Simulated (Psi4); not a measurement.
# NS (Mononitrogen monosulfide) at UB2PLYP/def2-SV(P) (density fitting, density fitting for correlation, sweep point 1)

Aim: the vertical ionisation energy of NS (Mononitrogen monosulfide) at UB2PLYP/def2-SV(P) (density fitting, density fitting for correlation, sweep point 1), from 2 runs. 

The calculation is run with Psi4 1.11.

### 1 The structure to begin with

NS has 2 atoms, charge 0, and is taken as a doublet. SMILES: `[N]=S`. Geometry: relaxed at PBE0-D4/def2-TZVP.

Bond lengths: N1–S2 1.486 Å.

### 2 A single-point energy at UB2PLYP/def2-SV(P) (density fitting, density fitting for correlation, sweep point 1)

calc.in

```
memory 1.6 GB

molecule {
  0 2
  N      0.000000     0.000000    -0.011220
  S      0.000000     0.000000     1.474400
  symmetry c1
}

set basis def2-SV(P)
set reference uks
set puream true
set scf_type df
set dft_radial_points 99
set dft_spherical_points 590
set num_frozen_docc 6
set maxiter 100

energy('b2plyp')
```

The run is started by

```
psi4 calc.in calc.out -n 1
```

calc.out:

```text
[...]
  Running in c1 symmetry.
[...]
  Nuclear repulsion =   39.894352253631489
[...]
  Multiplicity = 2
[...]
  Nalpha       = 12
  Nbeta        = 11
[...]
    Number of basis functions: 32
[...]
   @DF-UKS iter   1:  -452.29251148970565   -2.83621e-01   1.43067e-02 ADIIS/DIIS
[...]
   @DF-UKS iter  12:  -452.40821886881270   -1.66419e-08   5.70037e-07 DIIS
[...]
   @S^2 Observed:                7.771469688E-01
[...]
    Orbital Energies [Eh]
    ---------------------
    Alpha Occupied:
       1A    -90.200332     2A    -14.925852     3A     -8.431652
       4A     -6.280732     5A     -6.280499     6A     -6.279566
       7A     -1.077186     8A     -0.687707     9A     -0.498168
      10A     -0.459964    11A     -0.442044    12A     -0.275472
    Alpha Virtual:
      13A     -0.067887    14A      0.155653    15A      0.385164
      16A      0.708267    17A      0.708284    18A      0.709020
      19A      0.710331    20A      0.726200    21A      0.755683
      22A      0.766451    23A      0.783675    24A      0.868021
      25A      0.883919    26A      0.930861    27A      1.270225
[...]
  @DF-UKS Final Energy:  -452.40821886881270
   => Energetics <=
    Nuclear Repulsion Energy =             39.8943522536314887
    One-Electron Energy =                -702.3698860265886879
    Two-Electron Energy =                 225.5754416047925304
    DFT Exchange-Correlation Energy =     -15.5081267006480417
    Empirical Dispersion Energy =           0.0000000000000000
    VV10 Nonlocal Energy =                  0.0000000000000000
    Total Energy =                       -452.4082188688126962
[...]
 Multipole Moments:
 ------------------------------------------------------------------------------------
     Multipole            Electronic (a.u.)      Nuclear  (a.u.)        Total (a.u.)
 ------------------------------------------------------------------------------------
 L = 1.  Multiply by 2.5417464519 to convert [e a0] to [Debye]
 Dipole X            :          0.0000000            0.0000000            0.0000000
 Dipole Y            :         -0.0000000            0.0000000           -0.0000000
 Dipole Z            :          0.6940126            0.0149414            0.7089541
 Magnitude           :                                                    0.7089541
[...]
```

Wall time 5.4 s (1 thread of Intel Xeon at 2.70GHz, shared host); peak memory 0.29 GiB.

### 3 The singlet cation

input.in

```
memory 1.6 GB

molecule mol {
  1 1
  N      0.000000     0.000000    -0.011220
  S      0.000000     0.000000     1.474400
  symmetry c1
}

set {
  puream               true
  scf_type             df
  dft_radial_points    99
  dft_spherical_points 590
  num_frozen_docc      6
}

e_tot, wfn = energy('b2plyp/def2-SV(P)', return_wfn=True)
```

The run is started by

```
psi4 -i input.in -o input.out -n 1
```

input.out:

```text
[...]
  Running in c1 symmetry.
[...]
  Nuclear repulsion =   39.894352253631489
[...]
  Multiplicity = 1
[...]
  Nalpha       = 11
  Nbeta        = 11
[...]
    Number of basis functions: 32
[...]
   @DF-RKS iter   1:  -451.98070669703606    2.81843e-02   1.21997e-02 ADIIS/DIIS
[...]
   @DF-RKS iter   8:  -452.07004491300080   -6.66614e-09   1.69128e-07 DIIS
[...]
    Orbital Energies [Eh]
    ---------------------
    Doubly Occupied:
       1A    -90.603238     2A    -15.318948     3A     -8.828501
       4A     -6.676216     5A     -6.676216     6A     -6.676024
       7A     -1.421908     8A     -1.012958     9A     -0.792802
      10A     -0.775548    11A     -0.775548
[...]
  @DF-RKS Final Energy:  -452.07004491300080
   => Energetics <=
    Nuclear Repulsion Energy =             39.8943522536314887
    One-Electron Energy =                -693.8615756922077935
    Two-Electron Energy =                 217.2098549196233250
    DFT Exchange-Correlation Energy =     -15.3126763940478412
    Empirical Dispersion Energy =           0.0000000000000000
    VV10 Nonlocal Energy =                  0.0000000000000000
    Total Energy =                       -452.0700449130007996
[...]
 Multipole Moments:
 ------------------------------------------------------------------------------------
     Multipole            Electronic (a.u.)      Nuclear  (a.u.)        Total (a.u.)
 ------------------------------------------------------------------------------------
 L = 1.  Multiply by 2.5417464519 to convert [e a0] to [Debye]
 Dipole X            :          0.0000000            0.0000000            0.0000000
 Dipole Y            :          0.0000000            0.0000000            0.0000000
 Dipole Z            :          0.7582123            0.0149414            0.7731537
 Magnitude           :                                                    0.7731537
[...]
```

It took 3.6 s on 1 thread of Intel Xeon at 2.70GHz, shared host; peak memory 0.29 GiB.

### 4 Summary of results

Level: UB2PLYP/def2-SV(P) (density fitting, density fitting for correlation, sweep point 1), 6 core orbitals frozen.

| quantity | value |
| --- | --- |
| doublet NS: total energy | -452.50396 Eh |
| doublet NS: HOMO energy (SCF part's orbitals) (highest over α and β) | -7.50 eV |
| doublet NS: LUMO energy (SCF part's orbitals) (lowest over α and β) | -1.85 eV |
| doublet NS: ⟨S²⟩ | 0.777 |
| singlet cation: total energy | -452.18539 Eh |
| singlet cation: HOMO energy (SCF part's orbitals) | -21.10 eV |
| singlet cation: LUMO energy (SCF part's orbitals) | -10.75 eV |
| singlet cation: HOMO–LUMO gap (SCF part's orbitals) | 10.36 eV |
| vertical ionisation energy (to the singlet cation) | 8.669 eV |

Removing an electron at fixed nuclei costs 8.67 eV (200 kcal/mol). Only the singlet of the ionised species was computed; a triplet could lie lower.
